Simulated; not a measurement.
Abstraction of H: C2H2O + C2H → C2HO + C2H2

Species: C2H2O (ethynol) `C#CO`, singlet; C2H `[C]#C`, doublet; C2HO (ethynyloxy radical) `C#C[O]`, doublet; C2H2 (acetylene) `C#C`, singlet. A radical takes H: the energy is the difference in strength between the O–H bond broken and the C–H bond made.

Shapes, held fixed at every level: PBE0-D4/def2-TZVP. Programs: an electronic-structure code. The zero-point and thermal change to 298 K, harmonic and unscaled (PBE0-D4/def2-TZVP), is -3.2 kJ/mol.

```
                level                    kind  ΔH(298 K) (kJ/mol) core time (sum over the molecules)
          HF/def2-SVP            Hartree–Fock              -215.8                                  –
        HF/def2-TZVPP            Hartree–Fock              -225.3                                  –
     SPW92/def2-TZVPP                     LDA              -279.2                              6.6 s
  BHLYP-D4/def2-TZVPP           global hybrid              -273.1                               13 s
   PBE0-D4/def2-TZVPP           global hybrid              -275.5                               10 s
r2SCAN0-D4/def2-TZVPP           global hybrid              -272.8                               22 s
   wB97X-V/def2-TZVPP  range-separated hybrid              -279.4                               36 s
    B2PLYP/def2-TZVPP           double hybrid              -277.8                               16 s
```

B2PLYP/def2-TZVPP gives ΔH(298 K) = -277.8 kJ/mol; the levels span -279.4 to -215.8. The median of the levels is -274.3. No measured value is set beside it here. Spin contamination: C2H (⟨S²⟩ up to 1.11), C2HO (⟨S²⟩ up to 0.81). Open shells run unrestricted unless RO is named. Core time is wall time times threads, on shared x86 and Arm servers, and rough.

Run times: 36 timed runs behind this (inputs of 3 to 5 atoms) took 0.2 to 19 s of wall time each (median 1.1 s), on 2 to 4 threads of Arm Neoverse V2 (where recorded). For example: PBE0-D4/def2-TZVPP single point (4 runs), 0.4 to 3.1 s each; BHLYP-D4/def2-TZVPP single point (4 runs), 0.4 to 3.5 s each; wB97X-V/def2-TZVPP single point (4 runs), 0.85 to 10 s each; PBE0-D4/def2-TZVP vibrational analysis (4 runs), 5.5 to 19 s each. Each time covers all that its run computed. Some hosts were shared, so the times are rough. The program was a development build.
